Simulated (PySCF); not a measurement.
# FCI/STO-3G run of SiH2Cl2 (dichlorosilane (DCS))

What is the vertical singlet–triplet gap of SiH2Cl2 (dichlorosilane (DCS)) at FCI/STO-3G? The job is set up through a Python script.

The results are computed with PySCF 2.14.0.

6 further runs of the same task are left out: 6 set aside as unsound or not needed.

## 1. The structure to begin with

The species is SiH2Cl2 (5 atoms), meant as a singlet with charge 0. SMILES: `Cl[SiH2]Cl`. The shape is that of a PBE0-D4/def2-TZVP optimisation.

Bond lengths: Cl1–Si2 2.040 Å, Si2–Cl3 2.040 Å, Si2–H4 1.476 Å, Si2–H5 1.476 Å. Angles: Cl1–Si2–Cl3 110.1°, Cl1–Si2–H4 108.5°, Cl1–Si2–H5 108.5°, Cl3–Si2–H4 108.5°, Cl3–Si2–H5 108.5°, H4–Si2–H5 112.7°.

## 2. A single-point energy at FCI/STO-3G

File start.xyz:

```xyz
5

Cl    -1.036100    -0.393400     1.609300
Si     0.136800    -0.071700    -0.028900
Cl    -0.799200     1.196800    -1.324000
H      0.352000    -1.362200    -0.711200
H      1.396500     0.556600     0.413400
```

File calc.py:

```python
from pyscf import gto, scf, mcscf
from pyscf import fci

mol = gto.M(
    atom='start.xyz',
    basis='sto-3g',
    max_memory=1860,
    spin=0,
    verbose=4,
)

calc0 = scf.RHF(mol)
calc0.conv_tol = 1e-10
calc0.kernel()
if not calc0.converged:
    calc0 = calc0.newton().run(calc0.mo_coeff, calc0.mo_occ)

cas = mcscf.CASCI(calc0, calc0.mo_coeff.shape[-1] - 15, (mol.nelec[0] - 15, mol.nelec[1] - 15))  # full CI above the frozen core
cas.fcisolver = fci.direct_spin0.FCI(mol)  # even spin states alone
cas.kernel()
print('<S^2> = %.4f' % cas.fcisolver.spin_square(cas.ci, cas.ncas, cas.nelecas)[0])
e_final = cas.e_tot
print('Final energy', e_final)
```

Started as:

```console
$ OMP_NUM_THREADS=1 python calc.py
```

Output:

```text
PySCF version 2.14.0

[INPUT] num. atoms = 5
[INPUT] num. electrons = 50
[INPUT] charge = 0
[INPUT] spin (= nelec alpha-beta = 2S) = 0
[INPUT] symmetry False subgroup None
[INPUT] Mole.unit = angstrom
[INPUT] Symbol           X                Y                Z      unit          X                Y                Z       unit  Magmom
[INPUT]  1 Cl    -1.036100000000  -0.393400000000   1.609300000000 AA   -1.957945237662  -0.743418257404   3.041136252263 Bohr   0.0
[INPUT]  2 Si     0.136800000000  -0.071700000000  -0.028900000000 AA    0.258514533841  -0.135493363131  -0.054613085000 Bohr   0.0
[INPUT]  3 Cl    -0.799200000000   1.196800000000  -1.324000000000 AA   -1.510269118752   2.261624225879  -2.501997388924 Bohr   0.0
[INPUT]  4 H      0.352000000000  -1.362200000000  -0.711200000000 AA    0.665183595847  -2.574184926883  -1.343973219791 Bohr   0.0
[INPUT]  5 H      1.396500000000   0.556600000000   0.413400000000 AA    2.639002532955   1.051821560933   0.781212779895 Bohr   0.0

nuclear repulsion = 191.96342107857
number of shells = 17
number of NR pGTOs = 87
number of NR cGTOs = 29
basis = sto-3g
ecp = {}

******** <class 'pyscf.scf.hf.RHF'> ********
method = RHF
initial guess = minao
damping factor = 0
level_shift factor = 0
DIIS = <class 'pyscf.scf.diis.CDIIS'>
diis_start_cycle = 1
diis_space = 8
diis_damp = 0
SCF conv_tol = 1e-10
SCF conv_tol_grad = None
SCF max_cycles = 50
direct_scf = True
direct_scf_tol = 1e-13
Set gradient conv threshold to 1e-05
Initial guess from minao.
init E= -1195.31037004351
  HOMO = -0.381779035325617  LUMO = 0.162484152050992  gap/eV = 14.81016
cycle= 1 E= -1195.97808202916  delta_E= -0.668  |g|= 0.292  |ddm|= 2.41
  HOMO = -0.375969885406606  LUMO = 0.252599522537741  gap/eV = 17.10424
cycle= 2 E= -1196.02687268562  delta_E= -0.0488  |g|= 0.0535  |ddm|= 0.764
  HOMO = -0.390431834826492  LUMO = 0.292858438315058  gap/eV = 18.59328
cycle= 3 E= -1196.02814866984  delta_E= -0.00128  |g|= 0.0124  |ddm|= 0.103
  HOMO = -0.393161000476936  LUMO = 0.293146603245454  gap/eV = 18.67538
cycle= 4 E= -1196.02828395685  delta_E= -0.000135  |g|= 0.00155  |ddm|= 0.0452
  HOMO = -0.393165478715308  LUMO = 0.2930448770527  gap/eV = 18.67273
cycle= 5 E= -1196.02828621464  delta_E= -2.26e-06  |g|= 0.000173  |ddm|= 0.00643
  HOMO = -0.393155525555  LUMO = 0.293093477155072  gap/eV = 18.67379
cycle= 6 E= -1196.02828624114  delta_E= -2.65e-08  |g|= 2.27e-05  |ddm|= 0.000694
  HOMO = -0.39315767516391  LUMO = 0.293085780896663  gap/eV = 18.67364
cycle= 7 E= -1196.02828624164  delta_E= -4.97e-10  |g|= 4.95e-06  |ddm|= 9.2e-05
  HOMO = -0.393157989717566  LUMO = 0.293086368746681  gap/eV = 18.67366
cycle= 8 E= -1196.02828624166  delta_E= -2.57e-11  |g|= 7.67e-07  |ddm|= 2.34e-05
  HOMO = -0.393157903191113  LUMO = 0.293086329776471  gap/eV = 18.67366
Extra cycle  E= -1196.02828624166  delta_E= -6.82e-13  |g|= 2.81e-07  |ddm|= 2.22e-06
converged SCF energy = -1196.02828624166

******** <class 'pyscf.mcscf.casci.CASCI'> ********
CAS (10e+10e, 14o), ncore = 15, nvir = 0
natorb = False
canonicalization = True
sorting_mo_energy = False
******** <class 'pyscf.fci.direct_spin0.FCISolver'> ********
max. cycles = 100
conv_tol = 1e-10
davidson only = False
linear dependence = 1e-14
level shift = 0.001
max iter space = 12
nroots = 1
pspace_size = 400
spin = None
Density matrix diagonal elements [1.99753371 1.99848946 1.98369417 1.97729139 1.98247459 1.98431033
 1.99899233 1.99211245 1.99589303 1.98916282 0.02855408 0.01836182
 0.02820549 0.02492433]
CASCI converged
CASCI E = -1196.09252212103  E(CI) = -64.4963269665163  S^2 = 0.0000000
<S^2> = 0.0000
Final energy -1196.0925221210318
```

Wall time 18 s (1 thread of Arm Neoverse V1, shared host); peak memory 0.34 GiB.

## 3. The triplet, same level

File calc.py:

```python
from pyscf import gto, scf, mcscf

mol = gto.Mole()
mol.atom = '''
Cl      -1.036100      -0.393400       1.609300
Si       0.136800      -0.071700      -0.028900
Cl      -0.799200       1.196800      -1.324000
H        0.352000      -1.362200      -0.711200
H        1.396500       0.556600       0.413400
'''
mol.charge = 0
mol.spin = 2
mol.verbose = 3
mol.basis = 'sto-3g'
mol.max_memory = 1860
mol.build()

hf = scf.ROHF(mol)
hf.conv_tol = 1e-10
hf.kernel()
if not hf.converged:
    hf = hf.newton().run(hf.mo_coeff, hf.mo_occ)

cas = mcscf.CASCI(hf, hf.mo_coeff.shape[-1] - 15, (mol.nelec[0] - 15, mol.nelec[1] - 15))  # full CI above the frozen core
cas.fix_spin_(ss=2.0)
cas.kernel()
etot = cas.e_tot
print('E = %.10f Eh' % etot)
```

Started as:

```console
$ OMP_NUM_THREADS=1 python calc.py
```

Output:

```text
converged SCF energy = -1195.65229308129
CASCI E = -1195.74800695984  E(CI) = -64.1548474794893  S^2 = 2.0000000
E = -1195.7480069598 Eh
```

Wall time 33 s (1 thread of Arm Neoverse V1, shared host); peak memory 0.28 GiB.

## 4. What came out

At FCI/STO-3G, 15 core orbitals frozen:

| quantity | value |
| --- | --- |
| singlet: total energy | -1196.09252 Eh |
| singlet: dipole moment (Hartree–Fock density) | 2.95 D |
| singlet: HOMO energy (Hartree–Fock orbitals) | -10.70 eV |
| singlet: LUMO energy (Hartree–Fock orbitals) | 7.98 eV |
| singlet: HOMO–LUMO gap (Hartree–Fock orbitals) | 18.67 eV |
| singlet: correlation energy (15 core orbitals frozen) | -64.2 mEh |
| triplet: total energy | -1195.74801 Eh |
| triplet: dipole moment (Hartree–Fock density) | 2.56 D |
| triplet: correlation energy (15 core orbitals frozen) | -95.7 mEh |
| vertical energy of the triplet above the singlet | 9.375 eV |

At this shape the triplet lies 9.37 eV (216 kcal/mol) above the singlet. In a minimal basis such a difference can be off by several eV, whatever the method.
